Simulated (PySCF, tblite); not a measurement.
# A complex of fluoroform and ammonia

A gas-phase complex of fluoroform and ammonia; neutral, singlet. The structure comes from a short search (6 tight-binding starts) and was relaxed by PBE0-D3(BJ)/def2-SVPD; another way of binding may lie lower. Frequencies by PBE0-D3(BJ)/def2-SVPD show no clear imaginary mode.

Parts: 1 = fluoroform (FC(F)F), atoms 1–5; 2 = ammonia (N), atoms 6–9.

```xyz
9

F     1.005    0.519   -0.310
C    -0.143   -0.134   -0.100
F    -0.387   -0.128    1.215
F     0.026   -1.404   -0.484
H    -0.973    0.338   -0.652
N    -2.755    1.284   -1.606
H    -2.526    2.138   -2.106
H    -3.208    0.662   -2.270
H    -3.449    1.526   -0.904
```
Atoms count from 1 in this order.

```json
{"contact": "H5···N6", "kind (by geometry)": "C–H hydrogen bond", "distance (Å)": "2.232", "angle (°)": "175"}
```

Interaction energies are complex less parts, with the parts frozen as they stand in it; counterpoise-corrected, in kcal/mol (PySCF).

Question: How strongly do the parts interact, level by level?

Answer: 
| level | interaction | superposition error removed |
| --- | --- | --- |
| wB97M-D3(BJ)/def2-TZVPD | -4.24 | -0.24 |
| PBE0-D3(BJ)/def2-TZVPD | -4.66 | -0.21 |
| RI-MP2/def2-TZVPD | -3.84 | -0.73 |

Question: What holds them together? Decompose the wB97M-D3(BJ)/def2-TZVPD energy: frozen parts, their antisymmetrised product, then relaxation.

Answer: electrostatic -7.5, Pauli repulsion +6.2, orbital relaxation -2.4, dispersion correction -0.7 kcal/mol, which sum to the value before the counterpoise correction; the Pauli term holds the exchange-correlation of the frozen density too. Of the attraction, 70 % is electrostatic, 23 % is orbital relaxation, 7 % is dispersion correction.

The parts were also relaxed and run alone, at the levels used for the complex: vibrations by PBE0-D3(BJ)/def2-SVPD; shieldings by PBE0/pcSseg-2; core levels by delta-SCF with SCAN, pcX-2 on the ionised atom and pcseg-1 elsewhere, spin-free X2C.

Question: How do these values change when the complex forms?

Answer: 
```json
{"property": "C2–H5 bond (Å)", "alone": "1.100", "in the complex": "1.102", "change": "+0.002"}
{"property": "stretch carried by H5 (cm⁻¹, harmonic)", "alone": "3153", "in the complex": "3113", "change": "-40"}
{"property": "its infrared intensity (km/mol)", "alone": "26", "in the complex": "42", "change": ""}
{"property": "shielding of H5 (ppm)", "alone": "24.93", "in the complex": "22.47", "change": "-2.46"}
{"property": "shielding of N6 (ppm)", "alone": "262.5", "in the complex": "256.1", "change": "-6.4"}
{"property": "shielding of C2 (ppm)", "alone": "57.6", "in the complex": "55.8", "change": "-1.8"}
{"property": "F1 1s core level (eV)", "alone": "694.54", "in the complex": "693.77", "change": "-0.77"}
{"property": "C2 1s core level (eV)", "alone": "299.04", "in the complex": "297.89", "change": "-1.15"}
{"property": "N6 1s core level (eV)", "alone": "405.54", "in the complex": "406.10", "change": "+0.56"}
```

Question: What are the binding energy from relaxed parts (wB97M-D3(BJ)/def2-TZVPD), and ΔH and ΔG of association at 298.15 K and 1 atm?

Answer: -4.23 kcal/mol, -3.32 with zero-point energy; ΔH -2.9 and ΔG +3.4 kcal/mol, from harmonic vibrations by PBE0-D3(BJ)/def2-SVPD with low modes damped.

Timing (inputs of 9 atoms), on one thread of AMD EPYC 9R45: PBE0/pcSseg-2 NMR shielding in PySCF, 15 s. The hosts were shared, so the times are rough.
